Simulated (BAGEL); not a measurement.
# One shape, several levels: quartet NH2

Aim: a comparison of 3 runs (ROHF/6-31G*, ROHF/cc-pVTZ, FCI/3-21G) of quartet NH2. 

Program for the calculation: BAGEL 1.2.2.

1 further run of the same task is left out (set aside as unsound or not needed).

### Step 1. The molecule

NH2: 3 atoms, total charge 0, spin state quartet. As SMILES of the parent species, `[NH2]`. Geometry: relaxed at GFN2-xTB. That shape belongs to the parent species and isn't relaxed for this state.

Bond lengths: N1–H2 1.014 Å, N1–H3 1.014 Å. Angles: H2–N1–H3 110.0°.

### Step 2. The energy at ROHF/6-31G(d) (density fitting with qzvpp-jkfit, spherical functions) (run 1)

Input file hf.json:

```json
{ "bagel": [

{
  "title": "molecule",
  "basis": "6-31gs.json",
  "df_basis": "qzvpp-jkfit",
  "angstrom": true,
  "geometry": [
    { "atom": "N", "xyz": [       0.307180,      -0.182210,       0.151440 ] },
    { "atom": "H", "xyz": [       0.155580,       0.820260,       0.174790 ] },
    { "atom": "H", "xyz": [      -0.462760,      -0.638040,      -0.326220 ] }
  ]
},

{
  "title": "rohf",
  "nopen": 3
},

{
  "title": "print",
  "file": "orbitals.molden",
  "orbitals": true
}

]}
```

The basis set 6-31G* is read from a file made from the Basis Set Exchange's data (not shown).

Launch:

```console
BAGEL_NUM_THREADS=1 BAGEL hf.json > hf.out
```

The program printed:

```text
* using 1 threads per process

  ===============================================================
  ===============================================================

  *** Geometry ***

  { "atom" : "N", "xyz" : [      0.580486,     -0.344327,      0.286180 ] },
  { "atom" : "H", "xyz" : [      0.294004,      1.550067,      0.330305 ] },
  { "atom" : "H", "xyz" : [     -0.874490,     -1.205721,     -0.616466 ] },

  Number of auxiliary basis functions:      113

  Since a DF basis is specified, we compute 2- and 3-index integrals:
    o Being stored without compression. Storage requirement is 0.000 GB

  Number of basis functions:       18
  Number of electrons      :        9

    * METHOD: MOLECULE                             0.01

  *** Open-shell HF ***

  === Nuclear Repulsion ===
     7.6232486403

      * DIIS with orbital gradients will be used.

  === ROHF iteration (6-31gs.json) ===
      0        -55.25527558          0.03382740           0.00
      1        -55.26977047          0.01103740           0.00
      2        -55.27140642          0.00483777           0.00
      3        -55.27184360          0.00143577           0.00
      4        -55.27190788          0.00031192           0.00
      5        -55.27193515          0.00008620           0.00
      6        -55.27193776          0.00001763           0.00
      7        -55.27193863          0.00000584           0.00
      8        -55.27193862          0.00000194           0.00
      9        -55.27193857          0.00000164           0.00
     10        -55.27193856          0.00000112           0.00
     11        -55.27193855          0.00000026           0.00
     12        -55.27193855          0.00000014           0.00
     13        -55.27193855          0.00000004           0.00
     14        -55.27193855          0.00000002           0.00
     15        -55.27193855          0.00000000           0.00
    * SCF iteration converged.

    * S^2 (ROHF) is 3.7500

    * Permanent dipole moment:
           (   -0.388240,     0.227456,    -0.191704) a.u.

    * METHOD: ROHF                                 0.03

    * METHOD: PRINT                                0.00

  ===============================================================
```

It took 0.2 s on 1 thread of Arm Neoverse V2, shared host.

### Step 3. A single-point energy at ROHF/cc-pVTZ (density fitting with qzvpp-jkfit) (run 2)

Input file hf.json:

```json
{ "bagel" : [

{
  "title" : "molecule",
  "basis" : "cc-pvtz.json",
  "df_basis" : "qzvpp-jkfit",
  "angstrom" : true,
  "geometry" : [
    { "atom" : "N", "xyz" : [       0.307180,      -0.182210,       0.151440 ] },
    { "atom" : "H", "xyz" : [       0.155580,       0.820260,       0.174790 ] },
    { "atom" : "H", "xyz" : [      -0.462760,      -0.638040,      -0.326220 ] }
  ]
},

{ "title" : "rohf", "nopen" : 3 },

{ "title" : "print", "file" : "orbitals.molden", "orbitals" : true }

]}
```

The basis set cc-pVTZ is read from a file made from the Basis Set Exchange's data (not shown).

Launch:

```console
BAGEL_NUM_THREADS=1 BAGEL hf.json > hf.out
```

The program printed:

```text
* using 1 threads per process

  ===============================================================
  ===============================================================

  *** Geometry ***

  { "atom" : "N", "xyz" : [      0.580486,     -0.344327,      0.286180 ] },
  { "atom" : "H", "xyz" : [      0.294004,      1.550067,      0.330305 ] },
  { "atom" : "H", "xyz" : [     -0.874490,     -1.205721,     -0.616466 ] },

  Number of auxiliary basis functions:      113

  Since a DF basis is specified, we compute 2- and 3-index integrals:
    o Being stored without compression. Storage requirement is 0.003 GB

  Number of basis functions:       58
  Number of electrons      :        9

    * METHOD: MOLECULE                             0.02

  *** Open-shell HF ***

  === Nuclear Repulsion ===
     7.6232486403

      * DIIS with orbital gradients will be used.

  === ROHF iteration (cc-pvtz.json) ===
      0        -55.31123642          0.02185720           0.00
      1        -55.33318327          0.00709816           0.00
      2        -55.33612487          0.00357597           0.00
      3        -55.33713774          0.00119592           0.00
      4        -55.33726914          0.00037166           0.00
      5        -55.33730402          0.00007632           0.00
      6        -55.33731981          0.00001927           0.00
      7        -55.33732035          0.00000564           0.00
      8        -55.33732090          0.00000108           0.00
      9        -55.33732090          0.00000027           0.00
     10        -55.33732089          0.00000020           0.00
     11        -55.33732089          0.00000014           0.00
     12        -55.33732088          0.00000008           0.00
     13        -55.33732088          0.00000002           0.00
     14        -55.33732088          0.00000001           0.00
    * SCF iteration converged.

    * S^2 (ROHF) is 3.7500

    * Permanent dipole moment:
           (   -0.513884,     0.303463,    -0.253486) a.u.

    * METHOD: ROHF                                 0.09

    * METHOD: PRINT                                0.01

  ===============================================================
```

It took 0.26 s on 1 thread of Arm Neoverse V2, shared host.

### Step 4. A single-point energy at FCI/3-21G (density fitting with qzvpp-jkfit) (run 3)

Input file calc.json:

```json
{ "bagel" : [

{
  "title" : "molecule",
  "basis" : "3-21g",
  "df_basis" : "qzvpp-jkfit",
  "angstrom" : "true",
  "geometry" : [
    { "atom" : "N", "xyz" : [       0.307180,      -0.182210,       0.151440 ] },
    { "atom" : "H", "xyz" : [       0.155580,       0.820260,       0.174790 ] },
    { "atom" : "H", "xyz" : [      -0.462760,      -0.638040,      -0.326220 ] }
  ]
},

{
  "title" : "hf",
  "charge" : 1
},

{
  "title" : "fci",
  "nstate" : 1,
  "ncore" : 1,
  "nspin" : 3
}

]}
```

Launch:

```console
BAGEL_NUM_THREADS=1 BAGEL calc.json > calc.out
```

The program printed:

```text
* using 1 threads per process

  ===============================================================
  ===============================================================

  *** Geometry ***

  { "atom" : "N", "xyz" : [      0.580486,     -0.344327,      0.286180 ] },
  { "atom" : "H", "xyz" : [      0.294004,      1.550067,      0.330305 ] },
  { "atom" : "H", "xyz" : [     -0.874490,     -1.205721,     -0.616466 ] },

  Number of auxiliary basis functions:      113

  Since a DF basis is specified, we compute 2- and 3-index integrals:
    o Being stored without compression. Storage requirement is 0.000 GB

  Number of basis functions:       13
  Number of electrons      :        9

    * METHOD: MOLECULE                             0.01

  *** RHF ***

[... 11 lines left out ...]
    * SCF iteration converged.
[... 1 line left out ...]
    * Permanent dipole moment:
[... 16 lines left out ...]
  o single displacement lists (alpha)
      length:         31680
  o single displacement lists (beta)
      length:          1452
 Constructing space of all determinants that can formed by removing 1 electron from 5 alpha and 2 beta electrons.

 Space is made up of 4 determinants.
  o forming links

     guess   0:   closed 11..........         open ..111.......

  === FCI iteration ===

      0  0       -54.93982714     2.28e-03      0.05
      1  0       -55.03534724     6.54e-04      0.04
      2  0       -55.04165912     1.86e-04      0.04
[... 14 lines of this table left out ...]
     17  0 *     -55.04227653     2.71e-11      0.04

     * ci vector, state   0, <S^2> = 3.7500
       22aaa.......    -0.9712247828
       22a.a...a...     0.0943810669
       2a2a.a......     0.0768053937
       2aaaba......    -0.0564119916
       2.aaa2......    -0.0524509931
       a2aa2.......     0.0506752690

    * METHOD: FCI                                  0.84

  ===============================================================
```

It took 1 s on 1 thread of Arm Neoverse V2, shared host.

### Step 5. All runs side by side

```
run                                                                level  start charge  start multiplicity  energy (Eh)  dipole moment (D)   ⟨S²⟩  wall time
  1  ROHF/6-31G* (density fitting with qzvpp-jkfit, spherical functions)             –                   –   -55.271939               1.24  3.750      0.2 s
  2                      ROHF/cc-pVTZ (density fitting with qzvpp-jkfit)             –                   –   -55.337321               1.65  3.750     0.26 s
  3                         FCI/3-21G (density fitting with qzvpp-jkfit)             1                   1   -55.042277                  –      –        1 s
```

### Step 6. Results

| quantity | value |
| --- | --- |
| run 3: total energy | -55.04228 Eh |

All runs together took 1.5 s, the longest 1 s.
